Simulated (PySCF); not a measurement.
**doublet [COF2]−: levels of theory compared**

Wanted: a comparison of 6 runs (UHF/3-21G, UB3LYP/6-31G*, U-wB97M-V/aug-cc-pVDZ, U-wB97X/aug-cc-pVDZ, UCAM-B3LYP/aug-cc-pVDZ, USCS-MP2/aug-cc-pVDZ) of doublet [COF2]−. Input form: a Python script.

The calculation is run with PySCF 2.14.0.

3 further runs of the same task are left out: 1 that didn't finish, 2 set aside as unsound or not needed. Runs told in other sessions of the task aren't counted.

## (1) The structure to begin with

[COF2]− has 4 atoms, charge -1, and is taken as a doublet. As SMILES of the parent species, `O=C(F)F`. Geometry: relaxed at GFN2-xTB. That shape belongs to the parent species and isn't relaxed for this state.

Bond lengths: O1–C2 1.159 Å, C2–F3 1.317 Å, C2–F4 1.317 Å. Angles: O1–C2–F3 126.8°, O1–C2–F4 126.7°, F3–C2–F4 106.5°.

## (2) A single-point energy at UHF/3-21G (run 1)

calc.py reads:

```python
from pyscf import gto

mol = gto.M(
    atom='''
O     -1.243810    -0.157330     0.153910
C     -0.102510    -0.013170     0.012900
F      0.851050    -0.823360     0.422470
F      0.495270     0.993860    -0.589280
''',
    basis='3-21g',
    max_memory=1860,
    spin=1,
    charge=-1,
    verbose=3,
)

mf = mol.UHF()
mf.conv_tol = 1e-10
mf.kernel()
if not mf.converged:
    mf = mf.newton().run(mf.mo_coeff, mf.mo_occ)

energy = mf.e_tot
print('E(%s) = %.9f' % ('HF', energy))
```

Run with:

```sh
$ OMP_NUM_THREADS=1 python calc.py
```

Log:

```text
converged SCF energy = -309.778288595296  <S^2> = 0.75943018  2S+1 = 2.0094081
E(HF) = -309.778288595
```

It took 1.4 s on 1 thread of Intel Xeon Platinum 8259CL at 2.50GHz (Skylake/Cascade Lake), shared host; peak memory 0.12 GiB.

## (3) The energy at UB3LYP/6-31G(d) (spherical functions) (run 2)

input.py reads:

```python
from pyscf import gto, dft

system = gto.M(
    atom=[
    ('O', (-1.243810, -0.157330, 0.153910)),
    ('C', (-0.102510, -0.013170, 0.012900)),
    ('F', (0.851050, -0.823360, 0.422470)),
    ('F', (0.495270, 0.993860, -0.589280)),
],
    max_memory=1860,
    basis='6-31g*',
    charge=-1,
    verbose=3,
    spin=1,
)

calc0 = dft.UKS(system)
calc0.xc = 'b3lyp'
calc0.grids.level = 5
calc0.conv_tol = 1e-10
calc0.kernel()
if not calc0.converged:
    calc0 = calc0.newton().run(calc0.mo_coeff, calc0.mo_occ)

e_final = calc0.e_tot
print('E(%s) = %.9f' % ('B3LYP', e_final))
```

Run with:

```sh
$ OMP_NUM_THREADS=1 python input.py
```

Log:

```text
WARN: HOMO -0.0247493022197092 >= LUMO -0.0247493022197109

converged SCF energy = -312.883606929012  <S^2> = 0.75283179  2S+1 = 2.0028298
E(B3LYP) = -312.883606929
```

It took 13 s on 1 thread of Intel Xeon Platinum 8259CL at 2.50GHz (Skylake/Cascade Lake), shared host; peak memory 0.31 GiB.

Runs 3 to 5 aren't shown in full; the table further down has their settings and results.

## (4) A single-point energy at USCS-MP2/aug-cc-pVDZ (run 6)

geometry.xyz reads:

```xyz
4

O     -1.243810    -0.157330     0.153910
C     -0.102510    -0.013170     0.012900
F      0.851050    -0.823360     0.422470
F      0.495270     0.993860    -0.589280
```

job.py reads:

```python
from pyscf import gto, scf, mp

mol = gto.Mole()
mol.atom = 'geometry.xyz'
mol.verbose = 4
mol.basis = 'aug-cc-pvdz'
mol.max_memory = 1860
mol.spin = 1
mol.charge = -1
mol.build()

mf = scf.UHF(mol)
mf.conv_tol = 1e-10
mf.kernel()
if not mf.converged:
    mf = mf.newton().run(mf.mo_coeff, mf.mo_occ)

pt = mp.MP2(mf, frozen=4).run()
e_tot = mf.e_tot + 1.2 * pt.e_corr_os + pt.e_corr_ss / 3
print('Final energy', e_tot)
```

Run with:

```sh
$ OMP_NUM_THREADS=1 python job.py
```

Log:

```text
PySCF version 2.14.0

[... 96 lines left out ...]
converged SCF energy = -311.591730257084  <S^2> = 0.75092724  2S+1 = 2.000927
[... 1 line left out ...]
******** <class 'pyscf.mp.ump2.UMP2'> ********
nocc = (np.int64(13), np.int64(12)), nmo = (88, 88)
frozen orbitals 4
E(UMP2) = -312.32623801574  E_corr = -0.734507758656571
E(SCS-UMP2) = -312.292927090489  E_corr = -0.701196833405049
E_corr(same-spin) = -0.207937473441733
E_corr(oppo-spin) = -0.526570285214838
Final energy -312.2929270904887
```

Wall time 3.9 s (1 thread of Intel Xeon Platinum 8259CL at 2.50GHz (Skylake/Cascade Lake), shared host); peak memory 0.24 GiB.

## (5) Overview of the runs

```csv
run,level,integration grid,nlc grid,energy (Eh),HOMO energy (eV),LUMO energy (eV),⟨S²⟩,wall time
1,UHF/3-21G,–,–,-309.778289,2.45,16.35,0.759,1.4 s
2,UB3LYP/6-31G* (spherical functions),5,–,-312.883607,6.77,10.66,0.753,13 s
3,U-wB97M-V/aug-cc-pVDZ,5,1,-312.939345,1.64,5.21,0.750,2.3 min
4,U-wB97X/aug-cc-pVDZ,5,–,-312.911087,2.14,5.15,0.751,60 s
5,UCAM-B3LYP/aug-cc-pVDZ,5,–,-312.908118,2.54,4.29,0.751,72 s
6,USCS-MP2/aug-cc-pVDZ,–,–,-312.292927,1.69,5.29,0.751,3.9 s
```

## (6) Summary of results

| quantity | value |
| --- | --- |
| run 6: total energy | -312.29293 Eh |
| run 6: HOMO energy (Hartree–Fock orbitals) (highest over α and β) | 1.69 eV |
| run 6: LUMO energy (Hartree–Fock orbitals) (lowest over α and β) | 5.29 eV |
| run 6: correlation energy (4 core orbitals frozen) | -701.2 mEh |
| run 6: ⟨S²⟩ of the reference determinant | 0.751 |

**Reading.** Totals of different functionals can't be ranked against each other. In all runs the HOMO lies above zero, from self-interaction, a short basis or an electron that isn't bound. All runs together took 4.8 min, the longest 2.3 min.
